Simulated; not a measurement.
in.yaml

```yaml
crystal:
  periodic: [false, false, false]
  atoms:
    - {symbol: N, position_ang: [0.000000, 0.000000, 0.000000]}
    - {symbol: C, position_ang: [0.000000, 0.000000, 1.062000]}
basis:
  gaussian: {orbitals: 6-31G, point_charges: [{charge: -1.00, position_ang: [2.539, 0.838, -0.683]}]}
magnetization: {spin_polarized: false, initial_magnetization: 3}
correlation: {method: fic_nevpt4_sd, electrons: outside_noble_gas, active_space: {window: {electrons: 7, orbitals: 7}}}
accuracy: high
scf: {lower_state_search: light}
```

```sh
$ dft run in.yaml --threads 1 --pin off --events-out ev --progress --plain --max-ram 2393MiB
```

Log:

```
413 factors; integrals over basis functions are off by at most 2.4e-9 eV
mean field evaluation 1: about -2497.7240 eV, gradient 1.1e1 eV
mean field evaluation 2: about -2497.7353 eV, gradient 1.1e1 eV
mean field evaluation 4: about -2498.9165 eV, gradient 2.9e0 eV
mean field evaluation 8: about -2499.2358 eV, gradient 2.9e-1 eV
mean field evaluation 16: about -2499.3719 eV, gradient 4.2e0 eV
mean field evaluation 32: about -2500.0524 eV, gradient 2.2e-8 eV
mean field evaluation 64: about -2499.8130 eV, gradient 3.6e0 eV
mean field evaluation 96: about -2500.0522 eV, gradient 5.9e-2 eV
mean field evaluation 128: about -2499.3456 eV, gradient 8.0e-1 eV
mean field evaluation 160: about -2499.2382 eV, gradient 1.7e-2 eV
mean field evaluation 192: about -2499.2387 eV, gradient 1.5e-2 eV
mean field evaluation 224: about -2499.2387 eV, gradient 1.6e-2 eV
mean field -2500.05235874 eV, -91.8752295875 hartree, gradient 2.4e-8 eV, S^2 3.750000; 13 other end points of the search recorded, 0 dependent functions left out
reference -2500.05235874 eV, -91.8752295875 hartree; 8, 5 occupied and 10, 13 virtual orbitals, 413 factors
state -2502.20006916 eV, -91.9541564896 hartree
state -2502.20006916 eV, -91.9541564896 hartree; corrected -2504.16461225 eV, -92.0263521165 hartree
Total energy: -2504.16461225 eV, -92.0263521165 hartree
```

Natural occupations: 1.9869 1.4991 1.4209 1.0021 0.5788 0.5011 0.0111.

Ran on 1 thread of Arm Neoverse V1, shared host: 2.5 s wall, 0.15 GiB peak host memory.
